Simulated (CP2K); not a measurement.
# H2S2 (SMILES SS) at PM6

What is the energy change on altering one bond length of H2S2 at PM6? 

The results are computed with CP2K 2026.2.

7 further runs of the same task are left out: 5 that didn't finish, 2 set aside as unsound or not needed.

## 1. The structure to begin with

The species is H2S2 (4 atoms), meant as a singlet with charge 0. SMILES: `SS`. Geometry: relaxed at PBE0-D4/def2-TZVP.

Bond lengths: S1–S2 2.046 Å, S1–H3 1.346 Å, S2–H4 1.346 Å. Angles: S1–S2–H4 98.6°, S2–S1–H3 98.7°.

## 2. The energy at PM6

Contents of molecule.pdb:

```
HETATM    1 S    MOL A   1       0.784  -0.789   0.167  1.00  0.00           S
HETATM    2 S    MOL A   1       0.060   1.122   0.067  1.00  0.00           S
HETATM    3 H    MOL A   1      -0.225  -1.353   0.857  1.00  0.00           H
HETATM    4 H    MOL A   1      -0.619   1.020  -1.091  1.00  0.00           H
END
```

Contents of calc.inp:

```
&GLOBAL
    PROJECT calc
    RUN_TYPE ENERGY
    PRINT_LEVEL MEDIUM
&END
&FORCE_EVAL
    METHOD Quickstep
    &DFT
        CHARGE 0
        MULTIPLICITY 1
        &QS
            METHOD PM6
            EPS_DEFAULT 1.0E-10
            &SE
                &COULOMB
                    CUTOFF [angstrom] 50
                    RC_RANGE [angstrom] 0
                &END
                &EXCHANGE
                    CUTOFF [angstrom] 50
                    RC_RANGE [angstrom] 0
                &END
            &END
        &END
        &POISSON
            PERIODIC NONE
            POISSON_SOLVER ANALYTIC
        &END
        &SCF
            SCF_GUESS ATOMIC
            EPS_SCF 1.0E-06
            MAX_SCF 150
            &DIAGONALIZATION
                ALGORITHM STANDARD
            &END
            &MIXING
                METHOD DIRECT_P_MIXING
                ALPHA 0.4
            &END
        &END
        &PRINT
            &MOMENTS
                PERIODIC F
                REFERENCE COM
                MAX_MOMENT 1
            &END
            &MO ON
                ENERGIES T
                OCCUPATION_NUMBERS T
                NDIGITS 6
                &EACH
                    QS_SCF 0
                &END
                ADD_LAST NUMERIC
            &END
            &HIRSHFELD OFF
            &END
        &END
    &END
    &SUBSYS
        &CELL
            ABC [angstrom] 11.4 12.5 11.9
            PERIODIC NONE
        &END
        &TOPOLOGY
            COORD_FILE_NAME molecule.pdb
            COORD_FILE_FORMAT PDB
            CONN_FILE_FORMAT OFF
            &CENTER_COORDINATES
            &END
        &END
    &END
&END
```

Launch:

```console
OMP_NUM_THREADS=1 cp2k.psmp -i calc.inp -o calc.out
```

The program printed:

```text
CP2K| version string:                                       CP2K version 2026.2
[...]
 GLOBAL| Method name                                                        CP2K
[...]
 GLOBAL| Run type                                                         ENERGY
[...]
                             - Atoms:                                          4
[...]
                             - Spherical basis functions:                     20
[...]
 Number of electrons:                                                         14
[...]
     1 P_Mix/Diag. 0.40E+00    0.0     0.82990697       -11.7495254168 -1.17E+01
[...]
    21 DIIS/Diag.  0.17E-06    0.0     0.00000056       -13.8237559895 -1.84E-12
  *** SCF run converged in    21 steps ***
  Core-core repulsion energy [eV]:                            369.16523150156377
  Core Hamiltonian energy [eV]:                              -564.82728988046028
  Two-electron integral energy [eV]:                         -361.00294437971985
  Electronic energy [eV]:                                    -745.32876207032018
  Total energy [eV]:                                         -376.16353056875636
  Atomic reference energy [eV]:                               376.25742034687170
  Heat of formation [kcal/mol]:                                 2.16514989069934
[...]
 SE_DIPOLE| Moment [Debye]          1.22099368       0.47973664       0.33768283
 SE_DIPOLE| Derivative [a.u.]       0.00000000       0.00000000       0.00000000
 ENERGY| Total FORCE_EVAL ( QS ) energy [hartree]            -13.823755989467024
[...]
```

Run time: 0.99 s. Hardware: 1 thread of Intel Xeon Platinum 8488C (Sapphire Rapids), shared host; peak memory 0.2 GiB.

## 3. The distorted shape at the same level

Contents of molecule.pdb:

```
HETATM    1 S    MOL A   1       1.328  -0.708   1.093  1.00  0.00           S
HETATM    2 S    MOL A   1       0.604   1.203   0.994  1.00  0.00           S
HETATM    3 H    MOL A   1       0.318  -1.272   1.784  1.00  0.00           H
HETATM    4 H    MOL A   1      -0.619   1.020  -1.091  1.00  0.00           H
END
```

Contents of qs.inp:

```
&GLOBAL
  PROJECT qs
  RUN_TYPE ENERGY
  PRINT_LEVEL MEDIUM
&END GLOBAL
&FORCE_EVAL
  METHOD Quickstep
  &DFT
    # Quickstep
    &QS
      METHOD PM6
      EPS_DEFAULT 1.0E-10
      &SE
        &COULOMB
          CUTOFF [angstrom] 50
          RC_RANGE [angstrom] 0
        &END COULOMB
        &EXCHANGE
          CUTOFF [angstrom] 50
          RC_RANGE [angstrom] 0
        &END EXCHANGE
      &END SE
    &END QS
    # isolated system
    &POISSON
      PERIODIC NONE
      POISSON_SOLVER ANALYTIC
    &END POISSON
    &SCF
      SCF_GUESS ATOMIC
      EPS_SCF 1.0E-06
      MAX_SCF 150
      &DIAGONALIZATION
        ALGORITHM STANDARD
      &END DIAGONALIZATION
      &MIXING
        METHOD DIRECT_P_MIXING
        ALPHA 0.4
      &END MIXING
    &END SCF
    # extra output
    &PRINT
      &MOMENTS
        PERIODIC F
        REFERENCE COM
        MAX_MOMENT 1
      &END MOMENTS
      &MO ON
        ENERGIES T
        OCCUPATION_NUMBERS T
        NDIGITS 6
        &EACH
          QS_SCF 0
        &END EACH
        ADD_LAST NUMERIC
      &END MO
      &HIRSHFELD OFF
      &END HIRSHFELD
    &END PRINT
  &END DFT
  # structure
  &SUBSYS
    &CELL
      ABC 11.9 12.5 12.9
      PERIODIC NONE
    &END CELL
    &TOPOLOGY
      COORD_FILE_NAME molecule.pdb
      COORD_FILE_FORMAT PDB
      CONN_FILE_FORMAT OFF
      &CENTER_COORDINATES
      &END CENTER_COORDINATES
    &END TOPOLOGY
  &END SUBSYS
&END FORCE_EVAL
```

Launch:

```console
OMP_NUM_THREADS=1 cp2k.psmp qs.inp > qs.out
```

The program printed:

```text
CP2K| version string:                                       CP2K version 2026.2
[...]
 GLOBAL| Method name                                                        CP2K
[...]
 GLOBAL| Run type                                                         ENERGY
[...]
                             - Atoms:                                          4
[...]
                             - Spherical basis functions:                     20
[...]
 Number of electrons:                                                         14
[...]
     1 P_Mix/Diag. 0.40E+00    0.0     0.82962831       -11.8931272849 -1.19E+01
[...]
    28 DIIS/Diag.  0.31E-06    0.0     0.00000095       -13.6727680994  1.46E-12
  *** SCF run converged in    28 steps ***
  Core-core repulsion energy [eV]:                            343.62739032734493
  Core Hamiltonian energy [eV]:                              -561.42714084611021
  Two-electron integral energy [eV]:                         -308.51038123187737
  Electronic energy [eV]:                                    -715.68233146204886
  Total energy [eV]:                                         -372.05494113470394
  Atomic reference energy [eV]:                               376.25742034687170
  Heat of formation [kcal/mol]:                                96.91148056303473
[...]
 SE_DIPOLE| Moment [Debye]          2.47391116       0.47623682       2.40839178
 SE_DIPOLE| Derivative [a.u.]       0.00000000       0.00000000       0.00000000
 ENERGY| Total FORCE_EVAL ( QS ) energy [hartree]            -13.672768099409293
[...]
```

It took 0.99 s on 1 thread of Intel Xeon Platinum 8488C (Sapphire Rapids), shared host; peak memory 0.2 GiB.

## 4. What came out

At PM6:

```
                                                         quantity          value
                                        first shape: total energy   -13.82376 Eh
                                       first shape: dipole moment         1.35 D
                                         first shape: HOMO energy       -9.57 eV
                                   first shape: heat of formation   2.2 kcal/mol
                                    distorted shape: total energy   -13.67277 Eh
                                   distorted shape: dipole moment         3.49 D
                                     distorted shape: HOMO energy       -8.68 eV
                               distorted shape: heat of formation  96.9 kcal/mol
energy change with the S2–H4 bond stretched from 1.346 to 2.424 Å       4.109 eV
```

One bond (distorted shape) is far stretched, which a spin-restricted single reference describes badly. With the S2–H4 bond stretched from 1.346 to 2.424 Å the energy rises by 4.11 eV (95 kcal/mol). The first shape isn't relaxed at this level, so the change isn't measured from a minimum. A restricted reference can't describe the breaking bond well at this length.
